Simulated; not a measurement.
C4H11N: which of these isomers lies lowest?

3 of its isomers, all singlets with charge 0: A = isobutylamine `CC(C)CN`; B = N-isopropylmethylamine `CNC(C)C`; C = tert-butylamine `CC(C)(C)N`.

Shapes, held fixed at every level: PBE0-D4/def2-TZVP. Flexible molecules stand in one conformer, not always the lowest. Programs: an electronic-structure code.

Electronic energies in kJ/mol, without zero-point or thermal terms.

| level | kind | B − A | C − A |
| --- | --- | --- | --- |
| B3LYP-D4/def2-TZVPP | global hybrid | +22.0 | -15.3 |
| PBE0-D4/def2-TZVPP | global hybrid | +24.6 | -14.8 |
| r2SCAN0-D4/def2-TZVPP | global hybrid | +25.1 | -17.3 |
| wB97X-V/def2-TZVPP | range-separated hybrid | +23.6 | -16.9 |
| CCSD(T)/def2-SVP | coupled cluster or CI | +20.8 | -20.3 |
| CCSD/def2-TZVPP | coupled cluster or CI | +25.8 | -17.8 |
| CCSD(T)/CBS estimate | coupled cluster or CI | +26.2 | -19.4 |

The highest level, CCSD(T)/CBS estimate, puts C lowest of these. All levels agree on that. The B − A difference spans +20.8 to +26.2 kJ/mol over the levels. The CBS estimate extrapolates MP2 from def2-TZVPP and def2-QZVPP and adds CCSD(T) − MP2 in the triple-zeta set, cores frozen.

Cost: 21 of the runs behind this (inputs of 16 atoms) took 3.4 s to 16 min of wall time each (median 9.5 s), on 4 threads (processor not recorded). For example: PBE0-D4/def2-TZVPP single point (3 runs), 3.4 to 6.5 s each; CCSD(T)/def2-TZVPP single point (3 runs), 9.6 to 16 min each. This isn't a like-for-like benchmark. The program was a development build.
